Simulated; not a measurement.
in.yaml

```yaml
crystal:
  periodic: [false, false, false]
  atoms:
    - {symbol: Ge, position_ang: [0.000000, -0.050581, 0.287692]}
    - {symbol: N, position_ang: [0.000000, 0.199167, -1.406789]}
    - {symbol: H, position_ang: [0.000000, 1.385599, 0.948607]}
    - {symbol: H, position_ang: [0.000000, -0.508046, -2.132666]}
basis:
  gaussian: {orbitals: cc-pVDZ}
magnetization: {spin_polarized: false, initial_magnetization: 1}
correlation: {method: fic_mrcisd_q, electrons: outside_noble_gas, active_space: {window: {electrons: 3, orbitals: 3}}}
```

```sh
$ dft run in.yaml --threads 1 --pin off --events-out ev --progress --plain --max-ram 2393MiB
```

(1) Roughly how long does this take on 1 thread of Intel Xeon Platinum 8488C, shared host, and how much host memory?

```
551 factors; integrals over basis functions are off by at most 1.2e-3 eV
mean field evaluation 1: about -57979.5168 eV, gradient 3.7e1 eV
mean field evaluation 2: about -57979.5194 eV, gradient 3.7e1 eV
mean field evaluation 4: about -57983.3916 eV, gradient 3.9e0 eV
mean field evaluation 8: about -57983.5094 eV, gradient 1.1e0 eV
mean field evaluation 16: about -57983.7465 eV, gradient 1.9e-4 eV
mean field evaluation 32: about -57980.6753 eV, gradient 1.8e1 eV
mean field evaluation 64: about -57983.7388 eV, gradient 5.1e-1 eV
mean field evaluation 96: about -57983.7465 eV, gradient 2.1e-6 eV
mean field -57983.74650147 eV, -2130.8633811339 hartree, gradient 2.1e-6 eV, S^2 0.750000; 11 other end points of the search recorded, 0 dependent functions left out
reference -57983.74650147 eV, -2130.8633811339 hartree; 21, 20 occupied and 30, 31 virtual orbitals, 551 factors
state -57984.26605650 eV, -2130.8824744292 hartree
contracted CI cycle   1: correlation 0.00000000 eV, 0.0000000000 hartree, residual 2.25e1 eV
contracted CI cycle   2: correlation -5.98040992 eV, -0.2197760108 hartree, residual 4.24e0 eV
contracted CI cycle   3: correlation -6.26773188 eV, -0.2303348982 hartree, residual 1.25e0 eV
contracted CI cycle   4: correlation -6.29883843 eV, -0.2314780427 hartree, residual 4.34e-1 eV
contracted CI cycle   5: correlation -6.30356702 eV, -0.2316518152 hartree, residual 1.89e-1 eV
contracted CI cycle   6: correlation -6.30435808 eV, -0.2316808862 hartree, residual 7.38e-2 eV
contracted CI cycle   7: correlation -6.30446674 eV, -0.2316848795 hartree, residual 2.59e-2 eV
contracted CI cycle   8: correlation -6.30448021 eV, -0.2316853745 hartree, residual 8.54e-3 eV
contracted CI cycle   9: correlation -6.30448174 eV, -0.2316854305 hartree, residual 3.01e-3 eV
contracted CI cycle  10: correlation -6.30448194 eV, -0.2316854379 hartree, residual 1.16e-3 eV
state -57984.26605650 eV, -2130.8824744292 hartree; corrected -57991.25596268 eV, -2131.1393487434 hartree
state -57984.24846246 eV, -2130.8818278600 hartree
contracted CI cycle   1: correlation 0.00000000 eV, 0.0000000000 hartree, residual 2.21e1 eV
contracted CI cycle   2: correlation -5.86934402 eV, -0.2156944145 hartree, residual 4.85e0 eV
contracted CI cycle   3: correlation -6.24024732 eV, -0.2293248593 hartree, residual 1.64e0 eV
contracted CI cycle   4: correlation -6.29458943 eV, -0.2313218950 hartree, residual 7.24e-1 eV
contracted CI cycle   5: correlation -6.30669201 eV, -0.2317666566 hartree, residual 3.31e-1 eV
contracted CI cycle   6: correlation -6.30899076 eV, -0.2318511339 hartree, residual 1.24e-1 eV
contracted CI cycle   7: correlation -6.30927230 eV, -0.2318614803 hartree, residual 4.90e-2 eV
contracted CI cycle   8: correlation -6.30931550 eV, -0.2318630681 hartree, residual 2.09e-2 eV
contracted CI cycle   9: correlation -6.30932407 eV, -0.2318633829 hartree, residual 8.84e-3 eV
contracted CI cycle  10: correlation -6.30932569 eV, -0.2318634424 hartree, residual 3.81e-3 eV
contracted CI cycle  11: correlation -6.30932599 eV, -0.2318634534 hartree, residual 1.51e-3 eV
state -57984.24846246 eV, -2130.8818278600 hartree; corrected -57991.36504234 eV, -2131.1433573471 hartree
state -57984.24846246 eV, -2130.8818278600 hartree; corrected -57991.36504234 eV, -2131.1433573471 hartree
WARN: the results are in doubt because another end's mean lies 0.018 eV lower, and its corrected mean 0.109 eV higher
Total energy: -57991.36504234 eV, -2131.1433573471 hartree
In doubt: another end's mean lies 0.018 eV lower, and its corrected mean 0.109 eV higher
```

Results:

(1) 8 s wall and 0.13 GiB.
